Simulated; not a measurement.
Two structures of CH6N2O2, singlet, reached by relaxing down either side of one saddle point (PBE0-D4/def2-TZVP). Energies are electronic, without zero-point energy. Basis: def2-TZVPP and def2-QZVPP; cores frozen in the correlated methods. Extrapolation: Hartree–Fock as exp(−7.88 √X), correlation as X^−2.97. First:

```
atom    x (Å)    y (Å)    z (Å)
  H1  -1.1565   0.1298  -0.8543
  O2  -1.0324  -0.6517  -0.2549
  C3   0.1249  -0.4968   0.3748
  N4   0.3534  -1.5137   1.2545
  N5   0.8683   0.5259   0.1620
  H6   0.0278   1.5036  -1.0719
  O7  -0.7685   1.5921  -1.6573
  H8   1.2931  -1.6512   1.5780
  H9  -0.2020  -2.3426   1.1308
 H10   1.7174   0.5183   0.7113
 H11  -1.2254   2.3864  -1.3729
```

Second:

```xyz
11
angstrom
H -1.2188 0.7727 -1.3147
O -1.0399 -0.6771 -0.2372
C 0.0394 -0.5963 0.3380
N 0.4017 -1.5018 1.3011
N 0.9443 0.3820 0.0767
H 0.6079 1.1346 -0.5147
O -0.9415 1.6287 -1.7008
H 1.3788 -1.6608 1.4760
H -0.1859 -2.3172 1.3354
H 1.6634 0.5905 0.7451
H -1.6494 2.2448 -1.5048
```

Q: Which bonds change from the first to the second?

A: CH₄N₂O ([NH][C]([NH2])[OH]) + H₂O → CH₄N₂O ([NH2][C]([NH2])[O]) + H₂O; bonds formed: H1–O7, N5–H6; bonds broken: H1–O2, H6–O7.

Q: Give the saddle point's structure and its height above each. (Judge from chemistry; the value comes from the calculation.)

A: The calculation gives: 10.79 kcal/mol above the first and 22.95 kcal/mol above the second (CCSD(T) at an estimated basis limit (MP2 extrapolated from triple and quadruple zeta, plus CCSD(T) − MP2 in triple zeta)).
H1  (-1.114, 0.347, -0.984)
O2  (-1.068, -0.595, -0.312)
C3  (0.053, -0.480, 0.311)
N4  (0.340, -1.461, 1.203)
N5  (0.822, 0.555, 0.089)
H6  (0.204, 1.269, -0.785)
O7  (-0.722, 1.427, -1.536)
H8  (1.281, -1.568, 1.533)
H9  (-0.227, -2.289, 1.151)
H10  (1.688, 0.619, 0.598)
H11  (-1.257, 2.177, -1.267)
(Å)

No T1 diagnostic of these runs exceeds 0.014.

Labels in which every atom is bracketed show which atoms are joined, not bond orders.

For scale, one of the runs: CCSD(T)/def2-TZVPP, 239 basis functions (an equivalent command: `dft run in.yaml --threads 4`). Hardware: 4 CPU threads, shared host. Wall time 2.6 min; peak host memory 5 GiB.
